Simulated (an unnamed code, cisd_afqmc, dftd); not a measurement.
System: Si2H5, charge 0, doublet. Si2H5 (SMILES [SiH2][SiH3], doublet).
B3LYP-D3(BJ)/def2-TZVP minimum from the unnamed code:
```xyz
7

Si     0.0124     0.0207     1.2119
Si    -0.0099     0.0487    -1.1206
H     -1.2086    -0.5655     1.8221
H      1.2176    -0.6195     1.7989
H     -0.0369    -1.3162    -1.7072
H     -1.2105     0.7840    -1.5839
H      1.2034     0.7464    -1.6084
```
Charge 0, spin multiplicity 2.

Wanted: enthalpy of formation at 298 K (by atomisation, with harmonic B3LYP-D3(BJ) thermal terms and the atoms' measured values of the G2/97 table; no spin-orbit terms), in kcal/mol. UHF or UKS for unpaired electrons; spin-orbit terms are left out. Cores are frozen in correlated methods. Rows without X2C or -DK are non-relativistic. The Monte Carlo rows (phaseless AFQMC, CISD trial, step 0.005/hartree) carry one-sigma bars that omit the constraint's bias. Outlying blocks are dropped, and bars are widened where a walk drifts. Over all cases where full CI ran beside it in this data, AFQMC minus full CI had a median of +0.1 mEh and passed +0.4 mEh in a tenth of the cases. CBS(X,Y): correlation extrapolated as X^-3, Hartree-Fock from the larger set (Q,5: extrapolated as (X+1)exp(-9√X)). A bracket is a step between two methods taken in the basis named. The functionals are non-relativistic, so their misses hold any scalar relativity. 'core' is core correlation in cc-pwCVTZ (1s frozen past Ne), 'X2C' scalar relativity in cc-pVTZ-DK, both at CCSD(T). Where a partner has so few electrons that a lower coupled-cluster level is exact, that level stands in.

```json
[
 {"level": "PBE/def2-TZVPD", "program": "unnamed code", "enthalpy of formation at 298 K (kcal/mol)": "60.8", "difference against the last row": "8.7"},
 {"level": "PBE0-D4/def2-TZVPD", "program": "unnamed code + dftd4", "enthalpy of formation at 298 K (kcal/mol)": "56.6", "difference against the last row": "4.5"},
 {"level": "wB97M-V/def2-TZVPD", "program": "unnamed code", "enthalpy of formation at 298 K (kcal/mol)": "53.0", "difference against the last row": "0.9"},
 {"level": "CCSD/cc-pV(D+d)Z", "program": "unnamed code", "enthalpy of formation at 298 K (kcal/mol)": "86.0", "difference against the last row": "33.9"},
 {"level": "CCSDT(Q)/cc-pV(D+d)Z", "program": "unnamed code", "enthalpy of formation at 298 K (kcal/mol)": "83.4", "difference against the last row": "31.3"},
 {"level": "AFQMC/CISD/cc-pV(D+d)Z", "program": "cisd_afqmc", "enthalpy of formation at 298 K (kcal/mol)": "83.9 ± 0.3", "difference against the last row": "31.8"},
 {"level": "CCSD(T)/CBS(cc-pV(Q+d)Z,cc-pV(5+d)Z) + [CCSDT(Q) - CCSD(T)]/cc-pV(D+d)Z + core + X2C", "program": "unnamed code", "enthalpy of formation at 298 K (kcal/mol)": "52.1", "difference against the last row": "0.0"}
]
```
